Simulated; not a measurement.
A run for the program: U-PBE/cc-pVTZ on O2, 2S+1 = 3, a point of a bond scan (R = 1.325 Å).

Input:
```yaml
crystal:
  periodic: [false, false, false]
  atoms:
    - {symbol: O, position_ang: [-0.00000000, -0.00000000, -0.60212117]}
    - {symbol: O, position_ang: [0.00000000, 0.00000000, 0.72254540]}
basis:
  gaussian:
    orbitals: cc-pVTZ
hamiltonian:
  xc: {name: PBE}
magnetization: {spin_polarized: true, initial_magnetization: 2}
```

**Question.** Give the final energy of this run.

**Answer.** -150.2286 hartree.
